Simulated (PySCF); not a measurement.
Predicted microwave data (PBE0/pcSseg-1 in PySCF (dipole) on a GFN2-xTB geometry, gas phase) for one isomer of C5H12O:

* Rotational constants: A = 6829, B = 1939, C = 1633 MHz
* Dipole components: |μa| = 0.13 D, |μb| = 0.89 D, |μc| = 0.78 D
* Inertial defect: -25.19 u·Å²
* κ: -0.88

Question: Which candidate fits, each taken in the one conformer that was computed?
A. `[CH3:1][CH2:2][C@H:3]([CH3:4])[CH2:5][OH:6]` with C1–C2–C3–C4 -163°, C2–C3–C5–O6 58°, C3–C5–O6–H 59° (2-methyl-1-butanol)
B. `[CH3:1][CH2:2][CH2:3][C@@H:4]([CH3:5])[OH:6]` with C1–C2–C3–C4 180°, C2–C3–C4–C5 176°, C3–C4–O6–H -174°
C. `[CH3:1][CH2:2][O:3][CH:4]([CH3:5])[CH3:6]` with C1–C2–O3–C4 -168°, C2–O3–C4–C5 -72° (i-PrOEt)
D. `[CH3:1][CH2:2][CH:3]([OH:4])[CH2:5][CH3:6]` with C1–C2–C3–O4 -60°, C2–C3–O4–H -62°, C2–C3–C5–C6 -176° (3-pentanol)

Answer: C. It is CCOC(C)C, an asymmetric top, point group C1. The candidates at the same level (rigid rotor, commonest isotopes):

| SMILES | A (MHz) | B (MHz) | C (MHz) | μa (D) | μb (D) | μc (D) | Δ (u·Å²) | point group | rotor |
| --- | --- | --- | --- | --- | --- | --- | --- | --- | --- |
| CC[C@H](C)CO | 4163 | 2666 | 1969 | 0.16 | 1.59 | 0.45 | -54.28 | C1 | asymmetric top |
| CCOC(C)C | 6829 | 1939 | 1633 | 0.13 | 0.89 | 0.78 | -25.19 | C1 | asymmetric top |
| CCC[C@@H](C)O | 7294 | 1755 | 1525 | 1.18 | 0.67 | 0.79 | -26.02 | C1 | near-prolate asymmetric top |
| CCC(O)CC | 7295 | 1916 | 1673 | 0.00 | 1.21 | 0.97 | -30.87 | Cs | near-prolate asymmetric top |

`CC[C@H](C)CO` has A 39 % too low; `CCC[C@@H](C)O` has B 10 % too low; `CCC(O)CC` has A 7 % too high. No structure here is proved a minimum.

Time and hardware: 4 timed runs behind this (PBE0/pcSseg-1 NMR shielding; inputs of 18 atoms) took 21 to 42 s of wall time each, on one thread (processor not recorded).
